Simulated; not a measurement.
Molecular dynamics of C$_{2}$H$_{5}$F

Input:

```yaml
crystal:
  periodic: [false, false, false]
  atoms:
    - { symbol: C, position_ang: [-0.439249, 0.57181, -0.267996] }
    - { symbol: C, position_ang: [0.385672, -0.609315, 0.234899] }
    - { symbol: F, position_ang: [1.689126, -0.177129, 0.552698] }
    - { symbol: H, position_ang: [-1.463015, 0.246204, -0.520366] }
    - { symbol: H, position_ang: [0.019291, 1.008495, -1.169975] }
    - { symbol: H, position_ang: [-0.503792, 1.35586, 0.503788] }
    - { symbol: H, position_ang: [0.464421, -1.400696, -0.533793] }
    - { symbol: H, position_ang: [-0.060353, -1.052329, 1.144946] }
basis:
  gaussian: { orbitals: "6-31G*" }
hamiltonian:
  xc: blyp
  dispersion: d4
md:
  timestep: 0.5
  n_steps: 150
  ensemble: nve
  temperature: 500.0
  initial_velocities: maxwell_boltzmann
  seed: 439178
scf:
  lower_state_search: "off"
```

Run as:

```bash
$ dft run input.yaml --threads 1 --pin off --max-ram 2048MiB --backend cpu --events-out ev --progress --plain --runs-dir out
```

It starts from a relaxed structure.

Output, in part (step lines, the closing report, with atoms numbered from 0):

```
md step     0: t =     0.00 fs  T =   500.0 K  F+E_penalty+E_count = -4870.71446699 eV  E_kin = 0.387780 eV  conserved = -4870.32668699 eV  (15 SCF iters)
[... lines left out ...]
Total energy: -4870.59133469 eV, -178.9909301446 hartree
Atom 0 at    -0.444514     0.590575    -0.261241 Å, force     0.731608    -0.149275    -0.476646 eV/Å
Atom 1 at     0.402997    -0.604979     0.237536 Å, force    -1.126659     0.361860     0.846973 eV/Å
Atom 2 at     1.685967    -0.188863     0.547006 Å, force     0.629953     0.262375     0.390794 eV/Å
Atom 3 at    -1.416472     0.222712    -0.559664 Å, force    -0.782051    -0.319127    -0.101240 eV/Å
Atom 4 at    -0.006486     1.031738    -1.215051 Å, force    -0.152373    -0.087591     1.163967 eV/Å
Atom 5 at    -0.614404     1.327332     0.553056 Å, force     0.341455     0.012873    -0.442576 eV/Å
Atom 6 at     0.495026    -1.382317    -0.499836 Å, force    -0.070378    -0.623669    -0.889020 eV/Å
Atom 7 at    -0.085284    -1.096051     1.141453 Å, force     0.428446     0.542555    -0.492254 eV/Å
Dipole moment:    -0.310280    -0.070863    -0.090322 e Å
```

The steps, from the saved trajectory:

| time (fs) | T (K) | potential energy less start (eV) | conserved less start (meV/atom) |
| --- | --- | --- | --- |
| 0.0 | 500 | 0.000 | 0.00 |
| 2.5 | 269 | 0.182 | 0.36 |
| 5.0 | 304 | 0.153 | 0.16 |
| 7.5 | 200 | 0.235 | 0.25 |
| 10.0 | 259 | 0.189 | 0.19 |
| 12.5 | 305 | 0.153 | 0.19 |
| 15.0 | 222 | 0.218 | 0.29 |
| 17.5 | 317 | 0.143 | 0.10 |
| 20.0 | 190 | 0.243 | 0.38 |
| 22.5 | 330 | 0.132 | 0.03 |
| 25.0 | 114 | 0.302 | 0.36 |
| 27.5 | 199 | 0.235 | 0.17 |
| 30.0 | 170 | 0.258 | 0.24 |
| 32.5 | 254 | 0.192 | 0.16 |
| 35.0 | 225 | 0.215 | 0.23 |
| 37.5 | 155 | 0.270 | 0.26 |
| 40.0 | 215 | 0.222 | 0.16 |
| 42.5 | 161 | 0.266 | 0.33 |
| 45.0 | 282 | 0.170 | 0.07 |
| 47.5 | 138 | 0.283 | 0.31 |
| 50.0 | 183 | 0.247 | 0.20 |
| 52.5 | 179 | 0.251 | 0.22 |
| 55.0 | 267 | 0.182 | 0.16 |
| 57.5 | 256 | 0.191 | 0.25 |
| 60.0 | 240 | 0.203 | 0.22 |
| 62.5 | 271 | 0.179 | 0.19 |
| 65.0 | 244 | 0.201 | 0.29 |
| 67.5 | 324 | 0.138 | 0.12 |
| 70.0 | 233 | 0.210 | 0.27 |
| 72.5 | 258 | 0.190 | 0.25 |
| 75.0 | 343 | 0.123 | 0.17 |

All steps were run. The conserved energy stayed within 0.41 meV per atom of its start (net change 0.17 meV per atom), so the integration is sound. The temperature averaged 0.47 of the 500 K drawn at the start: a run that starts near a minimum puts about half its kinetic energy into the potential. A run of 0.075 ps of so small a system gives no equilibrium averages.

The same pairs are bonded in the first frame and the last. Pairs count as bonded within 1.25 times the sum of covalent radii (0.12 Å more for H–H).

Last frame:

```xyz
8
Properties=species:S:1:pos:R:3
C -0.445 0.591 -0.261
C 0.403 -0.605 0.237
F 1.686 -0.189 0.547
H -1.417 0.223 -0.560
H -0.006 1.032 -1.215
H -0.614 1.327 0.553
H 0.495 -1.382 -0.500
H -0.085 -1.096 1.141
```

Run time: 2.1 min on 1 thread of Arm Neoverse V1 (shared host), peak memory 0.081 GiB.
